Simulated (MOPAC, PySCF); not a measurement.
C5H5N, SMILES `n1ccccc1`, neutral singlet in the gas phase. 

Z-matrix (Å, degrees):
```
C
H 1 1.0931
C 1 1.3962 2 120.72
H 3 1.0924 1 121.22 2 0.00
C 1 1.3962 2 120.72 3 -180.00
H 5 1.0924 1 121.22 2 0.00
C 5 1.3989 6 120.39 1 180.00
N 7 1.3354 5 123.44 6 180.00
C 8 1.3354 7 117.79 5 0.00
H 7 1.0966 8 116.43 9 -180.00
H 9 1.0966 8 116.43 7 180.00
```
Charge 0, spin multiplicity 1.

All levels are single points at this geometry (B3LYP-D3(BJ)/def2-SVP); Pople sets use spherical d functions. Orbital energies aren't observables, and empty levels follow the basis.

```json
[
 {"level": "B3LYP-D3(BJ)/def2-TZVP in PySCF", "HOMO (eV)": "-7.16", "LUMO (eV)": "-1.06", "gap (eV)": "6.10", "dipole (D)": "2.22", "vertical IE, Delta-SCF (eV)": "9.50"},
 {"level": "PBE-D3(BJ)/def2-TZVP in PySCF", "HOMO (eV)": "-5.84", "LUMO (eV)": "-1.80", "gap (eV)": "4.04", "dipole (D)": "2.16", "vertical IE, Delta-SCF (eV)": "9.26"},
 {"level": "B3LYP/3-21G in PySCF", "HOMO (eV)": "-6.55", "LUMO (eV)": "-0.50", "gap (eV)": "6.04", "dipole (D)": "2.23", "vertical IE, Delta-SCF (eV)": "–"},
 {"level": "B3LYP/6-311+G** in PySCF", "HOMO (eV)": "-7.21", "LUMO (eV)": "-1.14", "gap (eV)": "6.07", "dipole (D)": "2.35", "vertical IE, Delta-SCF (eV)": "–"},
 {"level": "B3LYP/6-31G* in PySCF", "HOMO (eV)": "-6.83", "LUMO (eV)": "-0.59", "gap (eV)": "6.23", "dipole (D)": "2.16", "vertical IE, Delta-SCF (eV)": "9.47"},
 {"level": "M06-2X/6-31G* in PySCF", "HOMO (eV)": "-8.51", "LUMO (eV)": "0.44", "gap (eV)": "8.95", "dipole (D)": "2.19", "vertical IE, Delta-SCF (eV)": "–"},
 {"level": "PBE/6-31G* in PySCF", "HOMO (eV)": "-5.51", "LUMO (eV)": "-1.39", "gap (eV)": "4.12", "dipole (D)": "2.10", "vertical IE, Delta-SCF (eV)": "9.09"},
 {"level": "SVWN5/6-31G* in PySCF", "HOMO (eV)": "-5.57", "LUMO (eV)": "-1.59", "gap (eV)": "3.98", "dipole (D)": "2.17", "vertical IE, Delta-SCF (eV)": "–"},
 {"level": "HF/3-21G in PySCF", "HOMO (eV)": "-9.60", "LUMO (eV)": "3.45", "gap (eV)": "13.05", "dipole (D)": "2.43", "vertical IE, Delta-SCF (eV)": "–"},
 {"level": "HF/6-31G* in PySCF", "HOMO (eV)": "-9.31", "LUMO (eV)": "3.35", "gap (eV)": "12.65", "dipole (D)": "2.33", "vertical IE, Delta-SCF (eV)": "–"},
 {"level": "HF/STO-3G in PySCF", "HOMO (eV)": "-8.09", "LUMO (eV)": "6.68", "gap (eV)": "14.77", "dipole (D)": "2.04", "vertical IE, Delta-SCF (eV)": "–"},
 {"level": "AM1 in MOPAC", "HOMO (eV)": "-9.99", "LUMO (eV)": "0.15", "gap (eV)": "10.14", "dipole (D)": "1.97", "vertical IE, Delta-SCF (eV)": "–"},
 {"level": "PM6 in MOPAC", "HOMO (eV)": "-10.13", "LUMO (eV)": "-0.14", "gap (eV)": "9.99", "dipole (D)": "2.34", "vertical IE, Delta-SCF (eV)": "–"}
]
```
